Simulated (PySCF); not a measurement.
An unknown shows these calculated signals:

$^{1}$H NMR (400 MHz, computed): δ 3.00 (br s, 1H).

$^{13}$C{$^{1}$H} NMR (computed): δ 127.6 (C, q, J = 334.7 Hz).

PySCF 2.14 calculation with structure optimised with PBE0-D3(BJ)/def2-SVP, shieldings: GIAO PBE0/pcSseg-1 and couplings computed with B3LYP/pcJ-1; non-relativistic, isolated molecule, equivalent nuclei averaged, single conformer.

References, each an isolated molecule treated in the same way: TMS for $^{1}$H and $^{13}$C.

**Question.** Which of these does the molecule contain: an OH group, a CF3 group, an S-methyl group, a Si–H bond, a tert-butyl group?

**Answer.** 
- An OH group: yes (δH 3.00 (br s)).
- A CF3 group: yes (δC 127.6).
- An S-methyl group: no.
- A Si–H bond: no.
- A tert-butyl group: no.

The data belong to SMILES OC(F)(F)F, CHF3O; they needn't prove each group on their own.

Carbon signals by region: 1 in the sp2 and nitrile region (100–160 ppm).

OH and NH positions are those of a molecule without intermolecular hydrogen bonds; in solution they move with solvent, concentration and temperature, and exchange usually removes their couplings. Common functionals overestimate the size of one-bond C–F couplings by tens of Hz; these are unscaled. Shifts are as computed. Against solution values, carbons near 30 ppm lie about +2 ppm off and those near 130 ppm about +5 ppm. Of 1211 compounds with measured shifts, 218 miss one by over three times the rms of a fit or turn the order of signals round; such compounds aren't used in these exercises.

Wall time of the runs with 6 atoms in the input: PBE0/pcSseg-1 NMR shielding, 6.6 s; B3LYP/pcJ-1 indirect spin-spin coupling, 16 s. They ran on one thread of Arm Neoverse N1. This isn't a like-for-like benchmark. The hosts were shared with other jobs, which can slow a run.
